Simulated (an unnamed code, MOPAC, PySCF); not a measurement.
One group Y is varied and pulled off as a radical: Y-Sn(OCH3)3. All species are isolated molecules in the gas phase. Each species was relaxed from one start; no search for lower structures was made at this level. In the def2 sets, heavy atoms carry core potentials. Strings in code marks are SMILES.

Quantity: electronic energy of homolysis of the metal–ligand bond (relaxed doublet parts, no counterpoise, zero-point or spin–orbit term), in kcal/mol. HF references are unrestricted for open shells and restricted for singlets. Semi-empirical values (MOPAC) are differences of heats of formation. In def2-SVP and cc-pVDZ the basis set superposition error makes bonds too strong.

Level 1: frozen-core MP2/def2-SVP // PBE0-D3(BJ)/def2-SVP (unnamed code)
Level 2: HF/6-31G* (LANL2DZ on Sn) // PBE0-D3(BJ)/def2-SVP (PySCF)
Level 3: PM6 // PBE0-D3(BJ)/def2-SVP (MOPAC)
Level 4: PM7 // PBE0-D3(BJ)/def2-SVP (MOPAC)

```
species                                                    level 1  level 2  level 3  level 4
---------------------------------------------------------  -------  -------  -------  -------
cyclopentyl: `[CH]1([Sn]([O]C)([O]C)[O]C)CCCC1`               68.8     48.6     38.3     19.7
2,2,2-trifluoroethyl: `C[O][Sn]([O]C)([CH2]C(F)(F)F)[O]C`     75.3     58.0     53.3     42.2
ethyl: `[Sn]([O]C)([O]C)([CH2]C)[O]C`                         70.8     55.0     45.2     30.5
tert-butyl: `C[O][Sn]([O]C)([O]C)[C](C)(C)C`                  68.0     47.0     36.1     13.7
isopropyl: `C[CH](C)[Sn]([O]C)([O]C)[O]C`                     69.0     50.7     39.3     21.0
trifluoromethyl: `C[O][Sn]([O]C)([O]C)[C](F)(F)F`             61.4     45.5     55.2     48.0
but-3-enyl: `C[O][Sn]([O]C)([CH2]CC=C)[O]C`                   74.9     55.4     46.6     30.5
methyl: `C[O][Sn]([O]C)([CH3])[O]C`                           73.6     60.0     54.0     42.2
n-butyl: `CCC[CH2][Sn]([O]C)([O]C)[O]C`                       72.4     55.7     45.4     30.3
```
